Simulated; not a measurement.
Input file:

```yaml
crystal:
  periodic: [false, false, false]
  atoms:
    - {symbol: B, position_ang: [0.000000, 0.000000, 1.259200]}
    - {symbol: C, position_ang: [0.000000, 0.000000, -0.094199]}
    - {symbol: H, position_ang: [0.000000, 0.000000, -1.165001]}
basis:
  gaussian: {orbitals: cc-pVDZ}
magnetization: {spin_polarized: false, initial_magnetization: 4}
correlation: {method: sc_nevpt2, electrons: all, active_space: {window: {electrons: 6, orbitals: 5}}}
```

```sh
$ dft run in.yaml --threads 1 --pin off --events-out ev --progress --plain --max-ram 2393MiB
```

Output:

```
312 factors; integrals over basis functions are off by at most 4.8e-4 eV
mean field evaluation 1: about -1708.6017 eV, gradient 1.2e1 eV
mean field evaluation 2: about -1708.6032 eV, gradient 1.2e1 eV
mean field evaluation 4: about -1710.2056 eV, gradient 1.6e0 eV
mean field evaluation 8: about -1710.2222 eV, gradient 8.8e-4 eV
mean field evaluation 16: about -1710.2222 eV, gradient 7.0e-6 eV
mean field -1710.22220367 eV, -62.8495067547 hartree, gradient 1.9e-6 eV, S^2 6.000000; 2 other end points of the search recorded, 0 dependent functions left out
reference -1710.22220367 eV, -62.8495067547 hartree; 8, 4 occupied and 25, 29 virtual orbitals, 312 factors
state -1710.22220367 eV, -62.8495067547 hartree
state -1710.22220367 eV, -62.8495067547 hartree; corrected -1713.34894019 eV, -62.9644122022 hartree
WARN: 1 active orbitals are nearly empty or full. The corrections depend on them more than the energy does, and are more stable in an active space without them
Total energy: -1713.34894019 eV, -62.9644122022 hartree
```

Ran on 1 thread of Arm Neoverse V1, shared host: 0.39 s wall, 0.06 GiB peak host memory.
